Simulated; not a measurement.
Input file:

```yaml
crystal:
  periodic: [false, false, false]
  atoms:
    - {symbol: Ga, position_ang: [0.000000, 0.000000, 0.000000]}
    - {symbol: H, position_ang: [0.000000, 0.000000, 1.602600]}
basis:
  gaussian: {orbitals: def2-TZVP}
magnetization: {spin_polarized: true, initial_magnetization: 4}
correlation: {method: bccd, electrons: outside_noble_gas}
output: {forces: true}
```

```sh
$ dft run in.yaml --threads 1 --pin off --events-out ev --progress --plain --max-ram 2393MiB
```

Output:

```
371 factors; integrals over basis functions are off by at most 1.3e-3 eV
mean field evaluation 1: about -52342.6394 eV, gradient 6.2e0 eV
mean field evaluation 2: about -52342.6440 eV, gradient 6.2e0 eV
mean field evaluation 4: about -52343.1064 eV, gradient 1.6e0 eV
mean field evaluation 8: about -52343.1182 eV, gradient 1.4e-3 eV
mean field evaluation 16: about -52343.1004 eV, gradient 1.6e0 eV
mean field -52343.11820014 eV, -1923.5741144154 hartree, gradient 2.3e-6 eV, S^2 6.003278; 0 other end points of the search recorded, 0 dependent functions left out
14 core orbitals not correlated: weight in the atoms' cores, before any rotation towards them, 0.994 or more for the frozen orbitals, at most 0.005 for the correlated occupied ones
reference -52343.11820014 eV, -1923.5741144154 hartree; 4, 0 occupied and 36, 40 virtual orbitals, 371 factors
second order -0.35738388 eV of doubles, -0.00000000 eV of singles
cycle   1  -0.45964101 eV  change   -1.0e-1 eV  update   3.1e-2
cycle   2  -0.50992001 eV  change   -5.0e-2 eV  update   1.2e-2
cycle   3  -0.50968882 eV  change    2.3e-4 eV  update   2.3e-3
cycle   4  -0.50992606 eV  change   -2.4e-4 eV  update   4.6e-4
cycle   5  -0.50981491 eV  change    1.1e-4 eV  update   7.2e-5
cycle   6  -0.50985748 eV  change   -4.3e-5 eV  update   1.5e-5
cycle   7  -0.50984977 eV  change    7.7e-6 eV  update   2.9e-6
cycle   8  -0.50985078 eV  change   -1.0e-6 eV  update   5.3e-7
the calculation of the forces begins
Total energy: -52343.62805093 eV, -1923.5928510861 hartree
Atom 0 at     0.000000     0.000000     0.000000 Å, force     0.000000    -0.000000    -3.417714 eV/Å
Atom 1 at     0.000000     0.000000     1.602600 Å, force     0.000000     0.000000     3.417714 eV/Å
Dipole moment:     0.000000     0.000000     0.294293 e Å
```

Forces (eV/Å):
```
Ga   0.000  0.000 -3.418
H    0.000  0.000  3.418
```

Ran on 1 thread of Arm Neoverse V1, shared host: 1.7 s wall, 0.15 GiB peak host memory.
